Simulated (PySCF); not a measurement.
A side-by-side comparison of computed properties.

First species: C₃H₂ClF.
Atom-mapped SMILES: `[F:1][C:2]1([Cl:3])[CH:4]=[CH:5]1` (hydrogens: H6 on C4; H7 on C5)

Geometry (PBE0-D3(BJ)/def2-SVP, Å), atoms numbered from 1 in this order:
```
atom  x, y, z in Å
F1     1.3093    0.1358   -1.2762
C2     0.1366    0.1782   -0.5984
Cl3   -1.0956    0.8566   -1.6864
C4     0.1048    0.3944    0.8359
C5    -0.1857   -0.8147    0.4093
H6     0.2255    1.0945    1.6602
H7    -0.4793   -1.8401    0.6249
```

Second species: C₃H₂ClF.
Cartesian coordinates in Å at the PBE0-D3(BJ)/def2-SVP level; atoms count from 1:
```xyz
7
C3H2ClF angstrom
F     -1.967    0.916   -0.024
C     -0.752    0.450   -0.020
C      0.525    0.638   -0.057
Cl     1.900    1.600   -0.146
C      0.038   -0.804    0.046
H      0.108   -1.461   -0.837
H      0.145   -1.341    1.004
```

Levels: B3LYP/def2-SVPD for dipole moment, HOMO energy, LUMO energy, HOMO–LUMO gap, static isotropic polarisability and electronic spatial extent ⟨r²⟩ about the centre of nuclear charge; TDDFT B3LYP/def2-SVPD for lowest singlet excitation; TDA B3LYP/def2-SVPD for lowest triplet excitation (Tamm–Dancoff); ΔSCF B3LYP/def2-SVPD for vertical ionisation energy; PBE0-D3(BJ)/def2-SVP for rotational constant A and rotational constant C. Geometries: PBE0-D3(BJ)/def2-SVP. All species are isolated and taken at one optimised geometry, non-relativistic unless stated. Electronic properties by PySCF.

```json
{"property": "dipole moment", "column X": "0.83 D", "column Y": "3.08 D"}
{"property": "HOMO energy", "column X": "-7.06 eV", "column Y": "-8.06 eV"}
{"property": "LUMO energy", "column X": "-0.13 eV", "column Y": "-1.22 eV"}
{"property": "HOMO–LUMO gap", "column X": "6.93 eV", "column Y": "6.84 eV"}
{"property": "lowest singlet excitation", "column X": "5.82 eV", "column Y": "5.62 eV"}
{"property": "lowest triplet excitation (Tamm–Dancoff)", "column X": "4.41 eV", "column Y": "4.76 eV"}
{"property": "static isotropic polarisability", "column X": "49.7 au", "column Y": "47.9 au"}
{"property": "vertical ionisation energy", "column X": "9.51 eV", "column Y": "10.60 eV"}
{"property": "electronic spatial extent ⟨r²⟩ about the centre of nuclear charge", "column X": "564 bohr²", "column Y": "441 bohr²"}
{"property": "rotational constant A", "column X": "9.938 GHz", "column Y": "6.812 GHz"}
{"property": "rotational constant C", "column X": "1.890 GHz", "column Y": "2.806 GHz"}
```

Which column belongs to which species?

Column X is the second species and column Y the first. The first has 7 atoms and 46 electrons, the second 7 and 46.

How does each property change from the first species to the second?

dipole moment -2.25 D; HOMO energy +1.00 eV; LUMO energy +1.09 eV; HOMO–LUMO gap +0.09 eV; lowest singlet excitation +0.20 eV; lowest triplet excitation (Tamm–Dancoff) -0.35 eV; static isotropic polarisability +1.8 au; vertical ionisation energy -1.09 eV; electronic spatial extent ⟨r²⟩ about the centre of nuclear charge +123 bohr²; rotational constant A +3.126 GHz; rotational constant C -0.916 GHz.

On the first: S1 lies 1.22 eV below the HOMO–LUMO gap; its leading configuration is HOMO→LUMO, weight 0.97. No computed singlet falls in the visible range (750 to 380 nm, 1.65 to 3.26 eV); S1 lies 2.36 eV above its blue end.

On the second: The vertical singlet–triplet gap S1 − T1 is 1.41 eV (TDDFT singlet less Tamm–Dancoff triplet; S1: HOMO→LUMO, weight 0.98; T1: HOMO→LUMO+1, weight 0.96).

Wall-clock times with 7 atoms in the input: PBE0-D3(BJ)/def2-SVP geometry optimisation (2 runs), 11 to 17 s each; TDDFT B3LYP/def2-SVPD (2 runs), 9.8 to 31 s each. They ran on one thread (processor not recorded). The times give a sense of scale, and aren't a controlled comparison.
